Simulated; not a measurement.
Stretching the N1–H2 bond in NH (multiplicity 3 held). Energies count from the point at 1.042 Å.


Restricted levels (R-, RO-) in cc, def2 and unpolarised 6-31G sets keep to the state of the molecule at rest. U- levels take the lowest unrestricted solution at each point, which mixes spins at long bonds. Active spaces are followed from rest. Full CI gives the lowest state of the spin. Curves can end on different states.

Correlated levels freeze the cores.

Codes used: the program. Values without a source in brackets are computed.

Energies in kcal/mol.

```json
[
 {"R (Å)": "0.834", "RO-HF/cc-pVDZ": "29.4", "RO-MP2/cc-pVDZ": "32.7", "U-MP2/cc-pVDZ": "32.8", "SC-NEVPT2 on CASSCF(6,5)/cc-pVDZ": "34.7", "FCI/cc-pVDZ": "34.3"},
 {"R (Å)": "0.938", "RO-HF/cc-pVDZ": "4.9", "RO-MP2/cc-pVDZ": "6.6", "U-MP2/cc-pVDZ": "6.6", "SC-NEVPT2 on CASSCF(6,5)/cc-pVDZ": "7.6", "FCI/cc-pVDZ": "7.4"},
 {"R (Å)": "1.042", "RO-HF/cc-pVDZ": "0.0", "RO-MP2/cc-pVDZ": "0.0", "U-MP2/cc-pVDZ": "0.0", "SC-NEVPT2 on CASSCF(6,5)/cc-pVDZ": "0.0", "FCI/cc-pVDZ": "0.0"},
 {"R (Å)": "1.146", "RO-HF/cc-pVDZ": "5.3", "RO-MP2/cc-pVDZ": "3.7", "U-MP2/cc-pVDZ": "3.6", "SC-NEVPT2 on CASSCF(6,5)/cc-pVDZ": "2.4", "FCI/cc-pVDZ": "2.6"},
 {"R (Å)": "1.250", "RO-HF/cc-pVDZ": "15.7", "RO-MP2/cc-pVDZ": "12.5", "U-MP2/cc-pVDZ": "12.6", "SC-NEVPT2 on CASSCF(6,5)/cc-pVDZ": "9.7", "FCI/cc-pVDZ": "10.0"},
 {"R (Å)": "1.407", "RO-HF/cc-pVDZ": "35.2", "RO-MP2/cc-pVDZ": "29.6", "U-MP2/cc-pVDZ": "32.3", "SC-NEVPT2 on CASSCF(6,5)/cc-pVDZ": "23.8", "FCI/cc-pVDZ": "24.3"},
 {"R (Å)": "1.563", "RO-HF/cc-pVDZ": "55.6", "RO-MP2/cc-pVDZ": "47.6", "U-MP2/cc-pVDZ": "50.1", "SC-NEVPT2 on CASSCF(6,5)/cc-pVDZ": "37.6", "FCI/cc-pVDZ": "38.1"},
 {"R (Å)": "1.823", "RO-HF/cc-pVDZ": "87.4", "RO-MP2/cc-pVDZ": "74.5", "U-MP2/cc-pVDZ": "62.9", "SC-NEVPT2 on CASSCF(6,5)/cc-pVDZ": "54.7", "FCI/cc-pVDZ": "55.3"},
 {"R (Å)": "2.084", "RO-HF/cc-pVDZ": "114.8", "RO-MP2/cc-pVDZ": "95.7", "U-MP2/cc-pVDZ": "66.7", "SC-NEVPT2 on CASSCF(6,5)/cc-pVDZ": "63.7", "FCI/cc-pVDZ": "64.5"},
 {"R (Å)": "2.396", "RO-HF/cc-pVDZ": "141.9", "RO-MP2/cc-pVDZ": "113.3", "U-MP2/cc-pVDZ": "67.9", "SC-NEVPT2 on CASSCF(6,5)/cc-pVDZ": "68.1", "FCI/cc-pVDZ": "69.0"},
 {"R (Å)": "2.813", "RO-HF/cc-pVDZ": "169.8", "RO-MP2/cc-pVDZ": "124.5", "U-MP2/cc-pVDZ": "68.3", "SC-NEVPT2 on CASSCF(6,5)/cc-pVDZ": "69.8", "FCI/cc-pVDZ": "70.8"},
 {"R (Å)": "3.334", "RO-HF/cc-pVDZ": "194.3", "RO-MP2/cc-pVDZ": "122.2", "U-MP2/cc-pVDZ": "68.4", "SC-NEVPT2 on CASSCF(6,5)/cc-pVDZ": "70.3", "FCI/cc-pVDZ": "71.3"},
 {"R (Å)": "4.168", "RO-HF/cc-pVDZ": "217.0", "RO-MP2/cc-pVDZ": "94.8", "U-MP2/cc-pVDZ": "68.5", "SC-NEVPT2 on CASSCF(6,5)/cc-pVDZ": "70.5", "FCI/cc-pVDZ": "71.5"}
]
```

Doubts at one or more of the structures used: a restricted determinant that unrestricted orbitals would lower (RO-HF/cc-pVDZ, RO-MP2/cc-pVDZ); a spin-contaminated determinant (U-MP2/cc-pVDZ).
